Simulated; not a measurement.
System: rock-salt SrTe. Method: r²SCAN (PAW).

Numerical settings: plane-wave cutoff 560 eV, 10×10×10 k mesh, Fermi–Dirac smearing 0.01 eV, scalar-relativistic PAW data made under PBE.

The cell has the measured lattice: a = 6.640 Å, b = 6.640 Å, c = 6.640 Å, α = 90.00°, β = 90.00°, γ = 90.00°.

Predict the band gap, smallest direct gap on the k points sampled and Γ–Γ gap.


- band gap = 2.10 eV
- smallest direct gap on the k points sampled = 2.86 eV
- Γ–Γ gap = 3.67 eV

Note: cell and atoms aren't relaxed at this level (pressure 1.1 GPa).

Spin–orbit coupling is not included; with these elements it can move the gap by several tenths of an eV or more.

Computed values are for the static lattice.

The result took around 9 core-seconds (rough).
